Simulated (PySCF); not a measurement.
CH2, SMILES [CH2] (connectivity only; charge and spin as stated), neutral, multiplicity 1. This is the closed-shell singlet, an excited state; the ground state of CH2 is the triplet. Atoms are numbered in the order given.

```xyz
3

C      0.0000     0.0000     0.1748
H      0.0000    -0.8622    -0.5245
H      0.0000     0.8622    -0.5245
```

Coordinates come from a B3LYP-D3(BJ)/def2-TZVPD optimisation. The isomer is the one that the SMILES or the coordinates give; other isomers of the formula were not compared.

The numbers are results of PBE0/def2-TZVPD (PySCF), not measurements.

Mulliken values depend strongly on the basis, most of all with diffuse functions as here. ESP charges are fitted to the potential on shells at 1.4 to 2.0 van der Waals radii. Atomic charges (e):

```tsv
atom	IAO	ESP fit	Mulliken	meta-Löwdin
C1	-0.30	-0.45	-0.24	___
H2	0.15	0.22	0.12	___
H3	0.15	0.22	0.12	___
```

### Question
What belongs in the gaps? (The exact figures need the calculation; the answer reports its results.)

### Answer

- C1, meta-Löwdin: -0.23
- H2, meta-Löwdin: 0.12
- H3, meta-Löwdin: 0.12
